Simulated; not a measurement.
Input file for the program: U-CCSD(T)/cc-pV(T+d)Z on SiH4 (SMILES [SiH4]), a point of a bond scan (R = 1.480 Å). Files ending in .json are basis or fitting sets from the Basis Set Exchange.

Input:
```yaml
crystal:
  periodic: [false, false, false]
  atoms:
    - {symbol: Si, position_ang: [0.00000000, -0.00000000, -0.00000000]}
    - {symbol: H, position_ang: [-0.18364073, -1.14634888, -0.91835620]}
    - {symbol: H, position_ang: [-0.73864197, 1.17247397, -0.52050995]}
    - {symbol: H, position_ang: [1.44017280, 0.32787109, 0.09808491]}
    - {symbol: H, position_ang: [-0.51789009, -0.35399618, 1.34078124]}
basis:
  gaussian:
    orbitals: cc-pV_T+d_Z.json
correlation: {method: ccsd_t, electrons: outside_noble_gas}
scf: {omitted_lower_state_checks: [cluster_reference]}
magnetization: {spin_polarized: true, initial_magnetization: 0}
```

It printed:

```
WARN dft: RAYON_NUM_THREADS=1 ignored (pool sized by the plan → 1); use --threads N
Functional definition: HF
these checks for a lower state are left out or cut short: cluster_reference
integrals: 0.15 GiB planned
532 factors; integrals over basis functions are off by at most 6.6e-4 eV
mean field: 0.16 GiB planned
mean field evaluation 1: about -7925.0185 eV, gradient 7.2e0 eV
mean field evaluation 2: about -7925.0199 eV, gradient 7.2e0 eV
mean field evaluation 4: about -7925.6843 eV, gradient 2.6e-1 eV
mean field evaluation 8: about -7925.6852 eV, gradient 5.6e-4 eV
mean field -7925.68520311 eV, -291.2635589918 hartree, gradient 1.8e-6 eV, S^2 0.000000; 0 other end points of the search recorded, 0 dependent functions left out
5 core orbitals not correlated
reference -7925.68520311 eV, -291.2635589918 hartree; 4, 4 occupied and 86, 86 virtual orbitals, 532 factors
second order -3.89147829 eV of doubles, -0.00000000 eV of singles
coupled cluster: 0.37 GiB planned
cycle   1  -4.48075191 eV  change   -5.9e-1 eV  update   5.5e-2
cycle   2  -4.69553835 eV  change   -2.1e-1 eV  update   1.9e-2
cycle   3  -4.70276835 eV  change   -7.2e-3 eV  update   4.3e-3
cycle   4  -4.70164055 eV  change    1.1e-3 eV  update   1.4e-3
cycle   5  -4.70103159 eV  change    6.1e-4 eV  update   4.1e-4
cycle   6  -4.70100290 eV  change    2.9e-5 eV  update   6.7e-5
cycle   7  -4.70101689 eV  change   -1.4e-5 eV  update   1.6e-5
cycle   8  -4.70101740 eV  change   -5.2e-7 eV  update   3.6e-6
perturbative correction -0.10336978 eV, -0.0037987694 hartree
Total energy: -7930.48959029 eV, -291.4401169644 hartree
Checks for a lower state left out: cluster_reference
```

Self-consistency was reached.

Cost: about 1.6 core-seconds (a rough figure).
